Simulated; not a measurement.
Input file for the program: U-r2SCAN/cc-pV(T+d)Z on SH, 2S+1 = 2, a point of a bond scan (R = 1.347 Å). Files ending in .json are basis or fitting sets from the Basis Set Exchange.

Input:
```yaml
crystal:
  periodic: [false, false, false]
  atoms:
    - {symbol: S, position_ang: [-0.00000000, -0.00000000, -0.07925626]}
    - {symbol: H, position_ang: [0.00000000, 0.00000000, 1.26810022]}
basis:
  gaussian:
    orbitals: cc-pV_T+d_Z.json
hamiltonian:
  xc: {name: r2SCAN}
magnetization: {spin_polarized: true, initial_magnetization: 1}
```

The log:

```
WARN dft: RAYON_NUM_THREADS=2 ignored (pool sized by the plan → 2); use --threads N
Functional definition: r2SCAN
integrals: 0.01 GiB planned
356 factors; their error is unknown
mean field: 0.13 GiB planned
mean field evaluation 1: about -10849.7017 eV, gradient 7.2e0 eV
mean field evaluation 2: about -10849.9074 eV, gradient 5.0e0 eV
mean field evaluation 4: about -10850.0216 eV, gradient 2.5e-1 eV
mean field evaluation 8: about -10850.0175 eV, gradient 7.8e-2 eV
mean field evaluation 16: about -10849.6679 eV, gradient 7.0e0 eV
mean field -10850.01750190 eV, -398.7307887887 hartree, gradient 1.8e-5 eV, S^2 0.757537; 1 other end points of the search recorded, 0 dependent functions left out
reference -10850.01750887 eV, -398.7307890451 hartree; 9, 8 occupied and 44, 45 virtual orbitals, 356 factors
Total energy: -10850.01750887 eV, -398.7307890451 hartree
```

The calculation finished and met its thresholds.

Cost: roughly 2.2 core-seconds.
